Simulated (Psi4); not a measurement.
# PBE/def2-TZVP run of C2H2S (ethenethione)

What is the energy change on altering one bond length of C2H2S (ethenethione) at PBE/def2-TZVP? 

The calculation is run with Psi4 1.11.

1 further run of the same task is left out (set aside as unsound or not needed).

## 1. The structure to begin with

The species is C2H2S (5 atoms), meant as a singlet with charge 0. As SMILES, `C=C=S`. Geometry: relaxed at PBE0-D4/def2-TZVP.

Bond lengths: C1–C2 1.303 Å, C2–S3 1.551 Å, C1–H4 1.084 Å, C1–H5 1.084 Å. Angles: C1–C2–S3 180.0°, C2–C1–H4 120.5°, C2–C1–H5 120.5°, H4–C1–H5 118.9°.

## 2. Energy and gradient at PBE/def2-TZVP

The input, c2h2s.xyz:

```xyz
5
C2H2S
C      0.548210    -0.249340     0.104130
C     -0.620590     0.282310    -0.117960
S     -2.011740     0.915010    -0.382210
H      1.399960     0.016540    -0.510810
H      0.684170    -0.964520     0.906870
```

The input, job.py:

```python
import psi4

psi4.set_memory(2200000000)
psi4.set_num_threads(1)
psi4.set_output_file('run.log', False)

with open('c2h2s.xyz') as f:
    atoms = ''.join(f.readlines()[2:])
geom = psi4.geometry('0 1\n' + atoms + 'symmetry c1\nno_reorient\nno_com')

options = {'basis': 'def2-TZVP', 'puream': True, 'e_convergence': 1e-09, 'd_convergence': 1e-08, 'scf_type': 'pk', 'dft_radial_points': 99, 'dft_spherical_points': 590}
psi4.set_options(options)

e_tot, wfn = psi4.gradient("pbe", molecule=geom, return_wfn=True)
psi4.oeprop(wfn, "MULLIKEN_CHARGES", "QUADRUPOLE", "MAYER_INDICES")
print('gradient / Eh bohr^-1')
print(e_tot.np.round(6))
print(f'energy = {wfn.energy():.10f} Eh')
```

On the command line:

```bash
$ python job.py
```

run.log:

```text
[...]
  Running in c1 symmetry.
[...]
  Nuclear repulsion =   79.173432669101587
[...]
  Multiplicity = 1
[...]
  Nalpha       = 15
  Nbeta        = 15
[...]
    Number of basis functions: 111
[...]
   @RKS iter   1:  -474.55486848098161    4.03844e-01   1.10701e-02 DIIS/ADIIS
[...]
   @RKS iter  12:  -475.32760326342566   -1.77351e-11   4.54088e-09 DIIS
[...]
    Orbital Energies [Eh]
    ---------------------
    Doubly Occupied:
       1A    -88.063035     2A     -9.961997     3A     -9.892930
       4A     -7.690073     5A     -5.709740     6A     -5.709299
       7A     -5.702638     8A     -0.759033     9A     -0.670841
      10A     -0.472960    11A     -0.419702    12A     -0.391857
      13A     -0.324195    14A     -0.292676    15A     -0.203682
[...]
  @RKS Final Energy:  -475.32760326342566
   => Energetics <=
    Nuclear Repulsion Energy =             79.1734326691015866
    One-Electron Energy =                -810.2314838352774586
    Two-Electron Energy =                 292.6843318498912367
    DFT Exchange-Correlation Energy =     -36.9538839471409943
    Empirical Dispersion Energy =           0.0000000000000000
    VV10 Nonlocal Energy =                  0.0000000000000000
    Total Energy =                       -475.3276032634256580
[...]
  -Total Gradient:
     Atom            X                  Y                   Z
    ------   -----------------  -----------------  -----------------
       1       -0.005818598083     0.002652310285    -0.001114970367
       2        0.001002760783    -0.000455416091     0.000190567697
       3        0.010862277990    -0.004941876287     0.002065266500
       4       -0.004523371339    -0.000684412092     0.002401689532
       5       -0.001522084617     0.003428947152    -0.003542367175
[...]
 Multipole Moments:
 ------------------------------------------------------------------------------------
     Multipole            Electronic (a.u.)      Nuclear  (a.u.)        Total (a.u.)
 ------------------------------------------------------------------------------------
 L = 1.  Multiply by 2.5417464519 to convert [e a0] to [Debye]
 Dipole X            :         58.0464928          -57.7084375            0.3380553
 Dipole Y            :        -26.4020576           26.2482959           -0.1537617
 Dipole Z            :         11.0289795          -10.9647201            0.0642594
 Magnitude           :                                                    0.3768996
 L = 2.  Multiply by 1.3450342976 to convert [e a0^2] to [Debye ang]
 Quadrupole XX       :       -272.3391365          254.6009909          -17.7381456
 Quadrupole XY       :        113.7641730         -114.1322049           -0.3680319
[...]
  Mulliken Charges: (a.u.)
   Center  Symbol    Alpha    Beta     Spin     Total
       1     C     3.13725  3.13725  0.00000 -0.27451
       2     C     2.97019  2.97019  0.00000  0.05962
       3     S     8.04809  8.04809  0.00000 -0.09617
       4     H     0.42223  0.42223  0.00000  0.15553
       5     H     0.42223  0.42223  0.00000  0.15553
   Total alpha = 15.00000, Total beta = 15.00000, Total charge = -0.00000
  Mayer Bond Indices:
[...]
```

The script printed:

```text
gradient / Eh bohr^-1
[[-0.005819  0.002652 -0.001115]
 [ 0.001003 -0.000455  0.000191]
 [ 0.010862 -0.004942  0.002065]
 [-0.004523 -0.000684  0.002402]
 [-0.001522  0.003429 -0.003542]]
energy = -475.3276032634 Eh
```

Wall time 27 s (1 thread of Intel Xeon Platinum 8488C (Sapphire Rapids), shared host); peak memory 0.91 GiB.

## 3. The distorted shape: a single-point energy at PBE/def2-TZVP

The input, c2h2s.xyz:

```xyz
5
C2H2S
C      0.480232     0.108238    -0.297227
C     -0.688568     0.639888    -0.519317
S     -2.079718     1.272588    -0.783567
H      1.331982     0.374118    -0.912167
H      0.684170    -0.964520     0.906870
```

The input, job.py:

```python
import psi4

psi4.set_memory('2200 MB')
psi4.set_num_threads(1)
psi4.core.set_output_file('run.log', False)

with open('c2h2s.xyz') as f:
    atoms = ''.join(f.readlines()[2:])
mol = psi4.geometry('0 1\n' + atoms + 'symmetry c1\nno_reorient\nno_com')

psi4.set_options({
    'basis': 'def2-TZVP',
    'reference': 'rks',
    'puream': True,
    'e_convergence': 1e-09,
    'd_convergence': 1e-08,
    'scf_type': 'pk',
    'dft_radial_points': 99,
    'dft_spherical_points': 590,
})

e_tot, wfn = psi4.energy('PBE', return_wfn=True)
psi4.oeprop(wfn, 'MAYER_INDICES', 'LOWDIN_CHARGES', 'WIBERG_LOWDIN_INDICES')
print(f'PBE energy: {e_tot:.10f} Eh')
```

On the command line:

```bash
$ python job.py
```

run.log:

```text
[...]
  Running in c1 symmetry.
[...]
  Nuclear repulsion =   77.606867000303282
[...]
  Multiplicity = 1
[...]
  Nalpha       = 15
  Nbeta        = 15
[...]
    Number of basis functions: 111
[...]
   @RKS iter   1:  -474.52109777846113    3.31145e-01   1.06744e-02 ADIIS/DIIS
[...]
   @RKS iter  13:  -475.25491564785466   -4.69527e-11   8.67048e-09 DIIS
[...]
    Orbital Energies [Eh]
    ---------------------
    Doubly Occupied:
       1A    -88.065100     2A     -9.960708     3A     -9.927657
       4A     -7.692053     5A     -5.711787     6A     -5.711396
       7A     -5.704452     8A     -0.758174     9A     -0.662781
      10A     -0.460861    11A     -0.397512    12A     -0.362588
      13A     -0.324271    14A     -0.286076    15A     -0.203751
[...]
  @RKS Final Energy:  -475.25491564785466
   => Energetics <=
    Nuclear Repulsion Energy =             77.6068670003032821
    One-Electron Energy =                -807.1138289778571107
    Two-Electron Energy =                 291.0757880233069272
    DFT Exchange-Correlation Energy =     -36.8237416936077722
    Empirical Dispersion Energy =           0.0000000000000000
    VV10 Nonlocal Energy =                  0.0000000000000000
    Total Energy =                       -475.2549156478546593
[...]
 Multipole Moments:
 ------------------------------------------------------------------------------------
     Multipole            Electronic (a.u.)      Nuclear  (a.u.)        Total (a.u.)
 ------------------------------------------------------------------------------------
 L = 1.  Multiply by 2.5417464519 to convert [e a0] to [Debye]
 Dipole X            :         61.7557284          -61.4337718            0.3219566
 Dipole Y            :        -46.0009187           45.8443060           -0.1566127
 Dipole Z            :         33.0332112          -32.9599096            0.0733017
 Magnitude           :                                                    0.3654542
[...]
```

The script printed:

```text
PBE energy: -475.2549156479 Eh
```

Run time: 17 s. Hardware: 1 thread of Intel Xeon Platinum 8488C (Sapphire Rapids), shared host; peak memory 0.9 GiB.

## 4. Results

Level: PBE/def2-TZVP.

| quantity | value |
| --- | --- |
| first shape: total energy | -475.32760 Eh |
| first shape: dipole moment | 0.96 D |
| first shape: HOMO energy | -5.54 eV |
| first shape: LUMO energy | -3.08 eV |
| first shape: HOMO–LUMO gap | 2.46 eV |
| first shape: largest force on an atom | 0.623 eV/Å |
| distorted shape: total energy | -475.25492 Eh |
| distorted shape: dipole moment | 0.93 D |
| distorted shape: HOMO energy | -5.54 eV |
| distorted shape: LUMO energy | -3.72 eV |
| distorted shape: HOMO–LUMO gap | 1.82 eV |
| energy change with the C1–H5 bond stretched from 1.084 to 1.625 Å | 1.978 eV |

**Reading.** One bond (distorted shape) is far stretched, which a spin-restricted single reference describes badly; a broken-symmetry solution may lie lower. With the C1–H5 bond stretched from 1.084 to 1.625 Å the energy rises by 1.98 eV (46 kcal/mol). The first shape isn't relaxed at this level, so the change isn't measured from a minimum. A restricted reference can't describe the breaking bond well at this length. The largest force (first shape) is 0.62 eV/Å: the shape isn't a stationary point for this species at this level.
